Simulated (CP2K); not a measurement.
# C3H8S (SMILES CCCS) at B3LYP/6-31G(d) (spherical functions)

What is the energy change on altering one bond length of C3H8S at B3LYP/6-31G* (spherical functions)? 

The calculation is run with CP2K 2026.2.

**1. The system as given**

The species is C3H8S (12 atoms), meant as a singlet with charge 0. SMILES: `CCCS`. The coordinates come from a PBE0-D4/def2-TZVP relaxation. This is one conformer, not always the lowest.

Bond lengths: C1–C2 1.517 Å, C2–C3 1.519 Å, C3–S4 1.814 Å, C1–H5 1.094 Å, C1–H6 1.092 Å, C1–H7 1.092 Å, C2–H8 1.097 Å, C2–H9 1.094 Å, C3–H10 1.092 Å, C3–H11 1.093 Å, S4–H12 1.342 Å. Some angles: C1–C2–C3 113.9°, C2–C3–S4 115.3°, C1–C2–H8 109.5°, C1–C2–H9 109.9°, C3–C2–H8 107.6°, C3–C2–H9 109.0°, C2–C1–H5 111.2°, C2–C1–H6 111.2°, C2–C1–H7 111.1°, C2–C3–H10 110.3°.

**2. A single-point energy at B3LYP/6-31G(d) (spherical functions)**

calc.inp

```
&FORCE_EVAL
  METHOD Quickstep
  &DFT
    BASIS_SET_FILE_NAME ./6_31gs.basis
    POTENTIAL_FILE_NAME POTENTIAL
    &QS
      METHOD GAPW
      EPS_DEFAULT 1.0E-10
    &END QS
    &MGRID
      CUTOFF 280
      REL_CUTOFF 50
      NGRIDS 4
    &END MGRID
    &POISSON
      PERIODIC NONE
      POISSON_SOLVER MULTIPOLE
    &END POISSON
    &SCF
      SCF_GUESS ATOMIC
      EPS_SCF 1.0E-07
      MAX_SCF 80
      ADDED_MOS 5
      &DIAGONALIZATION
        ALGORITHM STANDARD
      &END DIAGONALIZATION
      &MIXING
        METHOD DIRECT_P_MIXING
        ALPHA 0.4
      &END MIXING
    &END SCF
    &XC
      &XC_FUNCTIONAL
        &HYB_GGA_XC_B3LYP
        &END HYB_GGA_XC_B3LYP
      &END XC_FUNCTIONAL
      &HF
        FRACTION 0.2
        &SCREENING
          EPS_SCHWARZ 1.0E-10
        &END SCREENING
        &MEMORY
          MAX_MEMORY 1050
        &END MEMORY
      &END HF
    &END XC
    &PRINT
      &MOMENTS
        PERIODIC F
        REFERENCE COM
        MAX_MOMENT 1
      &END MOMENTS
      &MO ON
        ENERGIES T
        OCCUPATION_NUMBERS T
        NDIGITS 6
        &EACH
          QS_SCF 0
        &END EACH
        ADD_LAST NUMERIC
      &END MO
      &LOWDIN ON
      &END LOWDIN
      &HIRSHFELD OFF
      &END HIRSHFELD
    &END PRINT
  &END DFT
  &SUBSYS
    &CELL
      ABC 11.2 11 9.8
      PERIODIC NONE
    &END CELL
    &COORD
      SCALED T
      C    0.38237946   0.44071364   0.46710714
      C    0.50099554   0.40929545   0.53306633
      C    0.60237054   0.49396818   0.49334184
      S    0.58720089   0.64959545   0.55207653
      H    0.38985268   0.44247727   0.35579082
      H    0.35046875   0.52966818   0.50068878
      H    0.31396875   0.37409545   0.49370918
      H    0.52710268   0.31682273   0.50379082
      H    0.49170089   0.40943182   0.64420918
      H    0.68603125   0.46344091   0.53929082
      H    0.61592411   0.49453182   0.38292347
      H    0.49924554   0.68317727   0.46713776
    &END COORD
    &KIND C
      BASIS_SET 6-31Gs
      POTENTIAL ALL
      LEBEDEV_GRID 194
      RADIAL_GRID 100
    &END KIND
    &KIND S
      BASIS_SET 6-31Gs
      POTENTIAL ALL
      LEBEDEV_GRID 194
      RADIAL_GRID 100
    &END KIND
    &KIND H
      BASIS_SET 6-31Gs
      POTENTIAL ALL
      LEBEDEV_GRID 194
      RADIAL_GRID 100
    &END KIND
  &END SUBSYS
&END FORCE_EVAL

&GLOBAL
  PROJECT calc
  RUN_TYPE ENERGY
  PRINT_LEVEL MEDIUM
&END GLOBAL
```

The run is started by

```sh
$ OMP_NUM_THREADS=1 cp2k.psmp -i calc.inp -o calc.out
```

The log of the run:

```text
CP2K| version string:                                       CP2K version 2026.2
[...]
 GLOBAL| Method name                                                        CP2K
[...]
 GLOBAL| Run type                                                         ENERGY
[...]
 DFT| Spin restricted Kohn-Sham (RKS) calculation                            RKS
 DFT| Multiplicity                                                             1
[...]
 DFT| Charge                                                                   0
[...]
 FUNCTIONAL| HYB_GGA_XC_B3LYP:
[...]
 QS| Method:                                                                GAPW
[...]
 QS| Density cutoff [a.u.]:                                                140.0
[...]
 QS| Relative density cutoff [a.u.]:                                        25.0
[...]
                             - Atoms:                                         12
[...]
                             - Spherical basis functions:                     76
[...]
 Number of electrons:                                                         42
[...]
     1 P_Mix/Diag. 0.40E+00    5.0     0.44869128      -517.9488469168 -5.18E+02
[...]
    14 DIIS/Diag.  0.67E-07    1.7     0.00000002      -517.3204860953 -3.41E-13
  *** SCF run converged in    14 steps ***
[...]
  Overlap energy of the core charge distribution:               0.00000609480382
  Self energy of the core charge distribution:               -270.56552365694881
  Core Hamiltonian energy:                                   -246.02711340526827
  Hartree energy:                                              76.28830624362185
  Exchange-correlation energy:                                 -9.33263370731334
  Hartree-Fock Exchange energy:                                -8.69242110304858
[...]
                     Mulliken Population Analysis
 #  Atom  Element  Kind  Atomic population                           Net charge
       1     C        1          6.447346                             -0.447346
       2     C        1          6.231404                             -0.231404
       3     C        1          6.412890                             -0.412890
       4     S        2         16.086809                             -0.086809
       5     H        3          0.859130                              0.140870
       6     H        3          0.850013                              0.149987
       7     H        3          0.849201                              0.150799
       8     H        3          0.860909                              0.139091
       9     H        3          0.848636                              0.151364
      10     H        3          0.821987                              0.178013
      11     H        3          0.826914                              0.173086
      12     H        3          0.904762                              0.095238
[...]
  Dipole moment [Debye]
    X= -0.6050914E+00 Y= -0.1405136E+01 Z= -0.1010120E+01  Total=      1.8332719
 ENERGY| Total FORCE_EVAL ( QS ) energy [hartree]           -517.320486095283400
[...]
```

Wall time 29 s (1 thread of Arm Neoverse V1, shared host); peak memory 0.69 GiB.

**3. The distorted shape, same level**

qs.inp

```
&GLOBAL
    PROJECT qs
    RUN_TYPE ENERGY
    PRINT_LEVEL MEDIUM
&END GLOBAL

&FORCE_EVAL
    METHOD QS
    &DFT
        BASIS_SET_FILE_NAME ./6_31gs.basis
        POTENTIAL_FILE_NAME POTENTIAL
        CHARGE 0
        MULTIPLICITY 1
        &QS
            METHOD GAPW
            EPS_DEFAULT 1.0E-10
        &END QS
        &MGRID
            CUTOFF 280
            REL_CUTOFF 50
            NGRIDS 4
        &END MGRID
        &POISSON
            PERIODIC NONE
            POISSON_SOLVER MULTIPOLE
        &END POISSON
        &SCF
            SCF_GUESS ATOMIC
            EPS_SCF 1.0E-07
            MAX_SCF 150
            ADDED_MOS 3
            &DIAGONALIZATION
                ALGORITHM STANDARD
            &END DIAGONALIZATION
            &MIXING
                METHOD DIRECT_P_MIXING
                ALPHA 0.4
            &END MIXING
        &END SCF
        &XC
            &XC_FUNCTIONAL
                &HYB_GGA_XC_B3LYP
                &END HYB_GGA_XC_B3LYP
            &END XC_FUNCTIONAL
            &HF
                FRACTION 0.2
                &SCREENING
                    EPS_SCHWARZ 1.0E-10
                    SCREEN_ON_INITIAL_P F
                &END SCREENING
                &INTERACTION_POTENTIAL
                    POTENTIAL_TYPE COULOMB
                &END INTERACTION_POTENTIAL
                &MEMORY
                    MAX_MEMORY 1050
                &END MEMORY
            &END HF
        &END XC
        &PRINT
            &MOMENTS
                PERIODIC F
                REFERENCE COM
                MAX_MOMENT 1
            &END MOMENTS
            &MO ON
                ENERGIES T
                OCCUPATION_NUMBERS T
                NDIGITS 6
                &EACH
                    QS_SCF 0
                &END EACH
                ADD_LAST NUMERIC
            &END MO
            &LOWDIN ON
            &END LOWDIN
            &HIRSHFELD OFF
            &END HIRSHFELD
            &MO_MOLDEN ON
                NDIGITS 8
            &END MO_MOLDEN
        &END PRINT
    &END DFT
    &SUBSYS
        &CELL
            ABC [angstrom] 11.2 11 10.4
            PERIODIC NONE
        &END CELL
        &COORD
            SCALED T
            C    0.38237946   0.44071364   0.49522755
            C    0.50099554   0.40929545   0.55738139
            C    0.60237054   0.49396818   0.51994870
            S    0.58720089   0.64959545   0.57529486
            H    0.39358920   0.44335909   0.33788784
            H    0.35046875   0.52966818   0.52687178
            H    0.31396875   0.37409545   0.52029486
            H    0.52710268   0.31682273   0.52979486
            H    0.49170089   0.40943182   0.66211216
            H    0.68603125   0.46344091   0.56324678
            H    0.61592411   0.49453182   0.41590062
            H    0.49924554   0.68317727   0.49525639
        &END COORD
        &KIND C
            BASIS_SET 6-31Gs
            POTENTIAL ALL
            LEBEDEV_GRID 194
            RADIAL_GRID 100
        &END KIND
        &KIND S
            BASIS_SET 6-31Gs
            POTENTIAL ALL
            LEBEDEV_GRID 194
            RADIAL_GRID 100
        &END KIND
        &KIND H
            BASIS_SET 6-31Gs
            POTENTIAL ALL
            LEBEDEV_GRID 194
            RADIAL_GRID 100
        &END KIND
    &END SUBSYS
&END FORCE_EVAL
```

The run is started by

```sh
$ OMP_NUM_THREADS=1 cp2k.psmp -i qs.inp > qs.out 2>&1
```

The log of the run:

```text
CP2K| version string:                                       CP2K version 2026.2
[...]
 GLOBAL| Method name                                                        CP2K
[...]
 GLOBAL| Run type                                                         ENERGY
[...]
 DFT| Spin restricted Kohn-Sham (RKS) calculation                            RKS
 DFT| Multiplicity                                                             1
[...]
 DFT| Charge                                                                   0
[...]
 FUNCTIONAL| HYB_GGA_XC_B3LYP:
[...]
 QS| Method:                                                                GAPW
[...]
 QS| Density cutoff [a.u.]:                                                140.0
[...]
 QS| Relative density cutoff [a.u.]:                                        25.0
[...]
                             - Atoms:                                         12
[...]
                             - Spherical basis functions:                     76
[...]
 Number of electrons:                                                         42
[...]
     1 P_Mix/Diag. 0.40E+00    5.0     0.43784418      -517.7685399380 -5.18E+02
[...]
    15 DIIS/Diag.  0.21E-06    1.8     0.00000010      -517.2485851260  1.14E-13
  *** SCF run converged in    15 steps ***
[...]
  Overlap energy of the core charge distribution:               0.00000530920172
  Self energy of the core charge distribution:               -270.56552365694881
  Core Hamiltonian energy:                                   -246.33748535443291
  Hartree energy:                                              76.56812910387289
  Exchange-correlation energy:                                 -9.23154748645471
  Hartree-Fock Exchange energy:                                -8.66224245973771
[...]
                     Mulliken Population Analysis
 #  Atom  Element  Kind  Atomic population                           Net charge
       1     C        1          6.342045                             -0.342045
       2     C        1          6.235067                             -0.235067
       3     C        1          6.409850                             -0.409850
       4     S        2         16.090133                             -0.090133
       5     H        3          1.010175                             -0.010175
       6     H        3          0.840305                              0.159695
       7     H        3          0.839469                              0.160531
       8     H        3          0.850472                              0.149528
       9     H        3          0.840642                              0.159358
      10     H        3          0.822551                              0.177449
      11     H        3          0.818888                              0.181112
      12     H        3          0.900404                              0.099596
[...]
  Dipole moment [Debye]
    X= -0.5241541E+00 Y= -0.1416562E+01 Z= -0.2833298E+00  Total=      1.5367700
 ENERGY| Total FORCE_EVAL ( QS ) energy [hartree]           -517.248585125976092
[...]
```

It took 32 s on 1 thread of Arm Neoverse V1, shared host; peak memory 0.73 GiB.

**4. Outcome**

At B3LYP/6-31G* (spherical functions):

```
                                                         quantity          value
                                        first shape: total energy  -517.32049 Eh
                                       first shape: dipole moment         1.83 D
                                         first shape: HOMO energy       -6.38 eV
                                         first shape: LUMO energy        0.92 eV
                                       first shape: HOMO–LUMO gap        7.30 eV
                                    distorted shape: total energy  -517.24859 Eh
                                   distorted shape: dipole moment         1.54 D
                                     distorted shape: HOMO energy       -6.44 eV
                                     distorted shape: LUMO energy        0.07 eV
                                   distorted shape: HOMO–LUMO gap        6.52 eV
energy change with the C1–H5 bond stretched from 1.094 to 1.641 Å       1.957 eV
```

In words: With the C1–H5 bond stretched from 1.094 to 1.641 Å the energy rises by 1.96 eV (45 kcal/mol). The first shape isn't relaxed at this level, so the change isn't measured from a minimum.
